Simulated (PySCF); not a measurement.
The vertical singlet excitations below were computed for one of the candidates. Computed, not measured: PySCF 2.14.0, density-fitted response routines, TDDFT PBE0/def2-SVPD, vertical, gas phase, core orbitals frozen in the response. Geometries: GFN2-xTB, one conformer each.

```tsv
state	E (eV)	f	main configurations (H = HOMO, L = LUMO)
S1	6.35	0.256	H→L (80%)
S2	6.54	0.021	H→L+1 (85%)
S3	6.77	0.057	H-1→L (80%)
S4	6.99	0.035	H→L+2 (97%)
S5	7.15	0.014	H-1→L+1 (70%), H→L+3 (15%)
S6	7.29	0.0065	H→L+3 (71%), H-1→L+1 (12%)
```

**Question.** Which structure fits? All have the formula C5H7Cl.
A. `C[C@@]12C[C@@H]1[C@@H]2Cl`
B. `C=C[C@@H]1C[C@H]1Cl`
C. `C1C2([C@@H]1Cl)CC2`

**Answer.** B. Its S1, at 6.35 eV, is the lowest among the candidates; the nearest of the others has S1 at 6.80 eV. S1 is HOMO→LUMO (80%). Löwdin shares by element: HOMO carbon 62% or more, chlorine 13% (atoms not listed hold the other 25%); LUMO carbon 75% or more (atoms not listed hold the other 25%). At the same level the other candidates give, for their lowest levels:
- `C[C@@]12C[C@@H]1[C@@H]2Cl`: 7.08 eV (f 0.012); 7.21 eV (f 0.006); 7.33 eV (f 0.069); 7.59 eV (f 0.024); 7.70 eV (f 0.001); T1 6.56 eV; HOMO -7.53, LUMO 0.67 eV
- `Cl[C@@H]1CC12CC2`: 6.80 eV (f 0.006); 7.24 eV (f 0.007); 7.46 eV (f 0.012); 7.84 eV (f 0.028); 7.90 eV (f 0.009); T1 6.16 eV; HOMO -7.69, LUMO 0.66 eV

Shape of the structure used: `[CH2:1]=[CH:2][C@@H:3]1[CH2:4][C@H:5]1[Cl:6]`: C1–C2–C3–C4 32°.
Triplets come from the Tamm–Dancoff approximation.

Without π bonds the low states may be Rydberg-like; a valence basis with one diffuse set may place them up to an eV too high.

Timing: 3 timed runs behind this (TDDFT PBE0/def2-SVPD; inputs of 13 atoms) took 18 to 27 s of wall time each, on one thread of Intel Xeon Platinum 8375C (where recorded). Some hosts were shared with other jobs, which can slow a run.
